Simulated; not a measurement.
**Ligand exchange: MgH(OH) + C4H10S → MgH(SH) + C4H10O**

Species: MgH(OH), singlet; C4H10S (isobutyl mercaptan) `CC(C)CS`, singlet; MgH(SH), singlet; C4H10O (2-methyl-1-propanol) `CC(C)CO`, singlet. The partners trade OH for SH: Mg–OH and C–SH bonds give way to Mg–SH and C–OH.

Shapes, held fixed at every level: PBE0-D4/def2-TZVP. Flexible molecules stand in one conformer, not always the lowest. Programs: an electronic-structure code. Electronic energies: no zero-point or thermal term.

| level | kind | ΔE (kJ/mol) | less CCSD(T)/def2-TZVPP | core time (sum over the molecules) |
| --- | --- | --- | --- | --- |
| PBE-D4/def2-TZVPP | GGA | +13.9 | -3.9 | 22 s |
| r2SCAN-D4/def2-TZVPP | meta-GGA | +15.8 | -2.0 | 32 s |
| B3LYP-D4/def2-TZVPP | global hybrid | +19.8 | +2.0 | 39 s |
| PBE0-D4/def2-TZVPP | global hybrid | +11.7 | -6.1 | 24 s |
| wB97M-V/def2-TZVPP | range-separated hybrid | +18.2 | +0.4 | 72 s |
| wB97X-V/def2-TZVPP | range-separated hybrid | +16.8 | -1.0 | 55 s |
| CCSD/def2-TZVPP | coupled cluster or CI | +16.8 | -1.0 | – |
| CCSD(T)/def2-TZVPP | coupled cluster or CI | +17.8 | 0.0 | 24 min |

The highest level, CCSD(T)/def2-TZVPP, gives ΔE = +17.8 kJ/mol; the levels span +11.7 to +19.8. The column of differences is taken from that level and isn't an error. No measured value is set beside it here. Correlated rows may include outer-core shells of Mg, which these sets cover unevenly. Core time is wall time times threads, on shared x86 and Arm servers, and rough.

Cost: 30 timed runs behind this (inputs of 4 to 15 atoms) took 0.4 s to 16 min of wall time each (median 2.6 s), on 2 to 4 threads of Arm Neoverse V1 or Intel Xeon Platinum 8488C (where recorded). Of these: PBE-D4/def2-TZVPP single point (4 runs), 0.45 to 3.4 s each; CCSD(T)/def2-TZVPP single point (4 runs), 0.95 s to 16 min each. Each time covers all that its run computed. Some hosts were shared, and the program was a development build.
